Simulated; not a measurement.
We consider spinel ZnGa2O4, described by rVV10 (plane waves, PAW).

Run with plane-wave cutoff 520 eV, 8×8×8 k mesh, Fermi–Dirac smearing 0.01 eV, scalar-relativistic PAW data made under PBE.

Cell (relaxed at this level):

Ga₂ZnO₄ has the cubic space group Fd-3m, origin choice 1 (No. 227), the spinel structure, Pearson symbol cF56. Lattice parameters: a = 8.4768 Å, b = 8.4768 Å, c = 8.4768 Å, α = 90.00°, β = 90.00°, γ = 90.00°. Zn on 8b is surrounded by 4 O at 2.003 Å (tetrahedral). Ga on 16c is coordinated by 6 O at 2.027 Å (octahedral). O on 32e has 1 Zn at 2.003 Å and 3 Ga at 2.027 Å. (Neighbours: up to the widest gap in distance over summed covalent radii, below 1.35, at either atom; cation-cation and far metal-metal contacts left out.)
(The calculation used a cell of 14 atoms; values per cell refer to that cell.)

### Question
Predict the bulk modulus, band gap, smallest direct gap on the k points sampled and pressure derivative B′ of the bulk modulus.

### Answer

* **bulk modulus**: 169 GPa
* **band gap**: 2.10 eV (indirect)
* **smallest direct gap on the k points sampled**: 2.29 eV
* **pressure derivative B′ of the bulk modulus**: 4.6

Note: the bulk modulus comes from volumes at which shape and atoms were relaxed.

Spin–orbit coupling is not included.

The computed numbers hold no vibrational or temperature effects.
